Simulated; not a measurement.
A barrier at the coupled-cluster level

Start structure (CH₄FNO₂, singlet), relaxed at PBE0-D4/def2-TZVP:

H1  (0.060, 0.902, -1.178)
O2  (-0.639, 0.215, -1.041)
C3  (-0.378, -0.391, 0.100)
O4  (-1.248, -1.344, 0.405)
N5  (0.618, -0.078, 0.828)
H6  (1.330, 1.027, 0.128)
F7  (1.469, 1.686, -0.622)
H8  (-1.910, -1.394, -0.296)
H9  (0.699, -0.623, 1.675)
(Å)

The step: CH₃NO₂ ([NH][C]([OH])[OH]) + HF → CH₃NO₂ ([NH2][C]([O])[OH]) + HF; bonds formed: H1–F7, N5–H6; bonds broken: H1–O2, H6–F7. Program: an electronic-structure code. Basis: def2-TZVPP and def2-QZVPP. Cores are frozen in the correlated methods. Extrapolation: Hartree–Fock as exp(−7.88 √X), correlation as X^−2.97. Energies below are by CCSD(T) at an estimated basis limit (MP2 extrapolated from triple and quadruple zeta, plus CCSD(T) − MP2 in triple zeta).

Question: What are the electronic barrier and the energy of the step, from the start structure to the end structure? (Judge from chemistry; the value comes from the calculation.)

Answer: By the calculation: Barrier 3.09 kcal/mol; step energy -15.35 kcal/mol (downhill); reverse barrier, their difference, 18.44 kcal/mol. Barrier and step energy count from the start structure, the reverse barrier from the end structure.

The saddle point: One imaginary mode of 753i cm⁻¹.
```
 pair  start (Å)  saddle (Å)  end (Å)
H1–F7       1.71        1.44     0.96
N5–H6       1.49        1.25     1.01
H1–O2       0.99        1.04     1.58
H6–F7       1.01        1.16     2.10
```

Zero-point energy (harmonic, PBE0-D4): ZPE is 40.51 kcal/mol at the start and 38.51 kcal/mol at the saddle, so the barrier goes from 3.09 to 1.10 kcal/mol.

First-order rate constant out of the start structure at 498 K by transition-state theory, with harmonic vibrational free energies alone and no tunnelling: ΔA‡ = 2.17 kcal/mol, so k = (kB T/h) exp(−ΔA‡/kB T) ≈ 10^12 s⁻¹ (an order of magnitude at best: rotation, the number of equivalent paths and anharmonicity are left out).

T1 diagnostic: at most 0.014.

Labels in which every atom is bracketed show which atoms are joined, not bond orders.

For scale, one of the runs: CCSD(T)/def2-TZVPP, 211 basis functions (an equivalent command: `dft run in.yaml --threads 4`). Hardware: 4 CPU threads, shared host. Wall time 73 s; peak host memory 3.4 GiB.
